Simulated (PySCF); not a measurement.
Isomers of C5H10, one GFN2-xTB conformer each. Single-point energies are computed at PBE0/pcSseg-1 (PySCF, gas phase, no added dispersion term), electronic only.

**Question.** Rank them by PBE0/pcSseg-1 energy, lowest first (kcal/mol).
A. `[CH2:1]=[C:2]([CH3:3])[CH2:4][CH3:5]` with C1–C2–C4–C5 103° (2-methyl-1-butene)
B. `C[C@@H]1C[C@@H]1C`
C. `[CH3:1][CH2:2][CH:3]1[CH2:4][CH2:5]1` with C1–C2–C3–C4 -84°
D. `[CH2:1]=[CH:2][CH2:3][CH2:4][CH3:5]` with C1–C2–C3–C4 118°, C2–C3–C4–C5 180°

**Answer.** A (0.0), D (2.8), B (3.6), C (4.2).

As drawn, the lowest has a C=C bond outside aromatic rings, which the highest lacks; the highest has a three-membered ring, which the lowest lacks. Neighbours under 2.5 kcal/mol apart (C=CCCC and C[C@@H]1C[C@@H]1C; C[C@@H]1C[C@@H]1C and CCC1CC1) can change places with a better method, another conformer or zero-point energy. GFN2-xTB itself gives, in the same order: 3.0, 6.8, 0.0, 0.7. GFN2-xTB puts C[C@@H]1C[C@@H]1C lowest instead; measured from each level's own lowest isomer, the values differ by up to 4.0 kcal/mol (C=CCCC: 6.8 against 2.8).

**Question.** Which frontier levels, dipoles and rotational constants go with these structures?

**Answer.** 
```csv
SMILES,"HOMO (eV, PBE0/pcSseg-1)",LUMO (eV),dipole (D),"A, B, C (MHz)"
C=C(C)CC,-7.06,0.63,0.54,"7194, 3814, 2937"
C=CCCC,-7.37,0.56,0.40,"17975, 2168, 2138"
C[C@@H]1C[C@@H]1C,-7.64,1.59,0.13,"7155, 4510, 3383"
CCC1CC1,-7.92,1.71,0.11,"11942, 3153, 2839"
```

Cost: 4 timed runs behind this (PBE0/pcSseg-1 NMR shielding; inputs of 15 atoms) took 9.5 to 16 s of wall time each, on one thread (processor not recorded).
